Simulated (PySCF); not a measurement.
# doublet C2H3F+ at 6 levels

Aim: a comparison of 6 runs (U-r2SCAN/def2-TZVP, U-revPBE/def2-TZVP, UCAM-B3LYP/def2-TZVP, UM06-2X/def2-TZVP, UPBE/def2-TZVP, USVWN5/def2-TZVP) of doublet C2H3F+. The job is set up through a Python script.

The results are computed with PySCF 2.14.0.

2 further runs of the same task are left out: 2 set aside as unsound or not needed. Runs told in other sessions of the task aren't counted.

## (1) The molecule

C2H3F+ has 6 atoms, charge +1, and is taken as a doublet. SMILES of the parent species: `C=CF`. The shape is that of a PBE0-D4/def2-TZVP optimisation. That shape belongs to the parent species and isn't relaxed for this state.

Bond lengths: C1–C2 1.316 Å, C2–F3 1.336 Å, C1–H4 1.082 Å, C1–H5 1.081 Å, C2–H6 1.084 Å. Angles: C1–C2–F3 122.3°, C1–C2–H6 125.7°, F3–C2–H6 112.0°, C2–C1–H4 121.6°, C2–C1–H5 119.2°, H4–C1–H5 119.2°.

## (2) A single-point energy at U-r2SCAN/def2-TZVP (run 1)

job.py

```python
from pyscf import gto, dft

system = gto.M(
    atom='''
C     -0.536200     0.076400    -0.442800
C      0.490000    -0.016300     0.376600
F      0.966200    -1.192400     0.795500
H     -1.043900    -0.803300    -0.816600
H     -0.880200     1.054100    -0.749700
H      1.046100     0.817400     0.790700
''',
    max_memory=1860,
    charge=1,
    basis='def2-tzvp',
    verbose=3,
    spin=1,
)

mf = dft.UKS(system, xc='r2scan')
mf.grids.level = 5
mf.conv_tol = 1e-10
mf.kernel()
if not mf.converged:
    mf = mf.newton().run(mf.mo_coeff, mf.mo_occ)

e_final = mf.e_tot
print('E(%s) = %.9f' % ('R2SCAN', e_final))
```

The run is started by

```
$ OMP_NUM_THREADS=1 python job.py
```

Output:

```text
WARN: HOMO -0.31195411679299 >= LUMO -0.311954116793

converged SCF energy = -177.429323868179  <S^2> = 0.7539916  2S+1 = 2.0039876
E(R2SCAN) = -177.429323868
```

Wall time 53 s (1 thread of Intel Xeon Platinum 8259CL at 2.50GHz (Skylake/Cascade Lake), shared host); peak memory 0.65 GiB.

## (3) A single-point energy at U-revPBE/def2-TZVP (run 2)

run.py

```python
from pyscf import gto, dft

mol = gto.M(
    atom=[
    ('C', (-0.536200, 0.076400, -0.442800)),
    ('C', (0.490000, -0.016300, 0.376600)),
    ('F', (0.966200, -1.192400, 0.795500)),
    ('H', (-1.043900, -0.803300, -0.816600)),
    ('H', (-0.880200, 1.054100, -0.749700)),
    ('H', (1.046100, 0.817400, 0.790700)),
],
    basis='def2-tzvp',
    spin=1,
    max_memory=1860,
    verbose=3,
    charge=1,
)

ks = dft.UKS(mol)
ks.xc = 'revpbe'
ks.conv_tol = 1e-10
ks.grids.level = 5
ks.kernel()
if not ks.converged:
    ks = ks.newton().run(ks.mo_coeff, ks.mo_occ)

e_tot = ks.e_tot
print(f'total energy: {e_tot:.8f} hartree')
```

The run is started by

```
$ OMP_NUM_THREADS=1 python run.py
```

Output:

```text
converged SCF energy = -177.467300445236  <S^2> = 0.75223631  2S+1 = 2.0022351
total energy: -177.46730045 hartree
```

Wall time 25 s (1 thread of Intel Xeon Platinum 8259CL at 2.50GHz (Skylake/Cascade Lake), shared host); peak memory 0.59 GiB.

Runs 3 to 5 aren't shown in full; the table further down has their settings and results.

## (4) A single-point energy at USVWN5/def2-TZVP (run 6)

calc.py

```python
from pyscf import gto, dft

system = gto.M(
    atom='''
C     -1.013271     0.144375    -0.836771
C      0.925966    -0.030803     0.711671
F      1.825853    -2.253309     1.503277
H     -1.972685    -1.518017    -1.543150
H     -1.663337     1.991960    -1.416728
H      1.976842     1.544662     1.494206
''',
    max_memory=1860,
    basis='def2-tzvp',
    unit='bohr',
    verbose=4,
    spin=1,
    charge=1,
)

mf = dft.UKS(system, xc='svwn')
mf.conv_tol = 1e-10
mf.grids.level = 5
mf.kernel()
if not mf.converged:
    mf = mf.newton().run(mf.mo_coeff, mf.mo_occ)

e_tot = mf.e_tot
print(f'total energy: {e_tot:.8f} hartree')
```

The run is started by

```
$ OMP_NUM_THREADS=1 python calc.py
```

Output:

```text
PySCF version 2.14.0

[... 102 lines left out ...]
converged SCF energy = -176.141061320194  <S^2> = 0.75114302  2S+1 = 2.0011427
total energy: -176.14106132 hartree
```

Wall time 16 s (1 thread of Intel Xeon Platinum 8259CL at 2.50GHz (Skylake/Cascade Lake), shared host); peak memory 0.39 GiB.

## (5) The series

```csv
run,level,energy (Eh),HOMO energy (eV),LUMO energy (eV),⟨S²⟩,wall time
1,U-r2SCAN/def2-TZVP,-177.429324,-16.28,-13.82,0.754,53 s
2,U-revPBE/def2-TZVP,-177.467300,-15.77,-14.12,0.752,25 s
3,UCAM-B3LYP/def2-TZVP,-177.448406,-18.60,-11.83,0.753,48 s
4,UM06-2X/def2-TZVP,-177.440070,-18.45,-11.80,0.754,55 s
5,UPBE/def2-TZVP,-177.317823,-15.82,-14.26,0.752,26 s
6,USVWN5/def2-TZVP,-176.141061,-15.87,-14.74,0.751,16 s
```

## (6) Summary of results

```
                                 quantity          value
                      run 6: total energy  -176.14106 Eh
run 6: HOMO energy (highest over α and β)      -15.87 eV
 run 6: LUMO energy (lowest over α and β)      -14.74 eV
                              run 6: ⟨S²⟩          0.751
```

Totals of different functionals can't be ranked against each other. All runs together took 3.7 min, the longest 55 s.
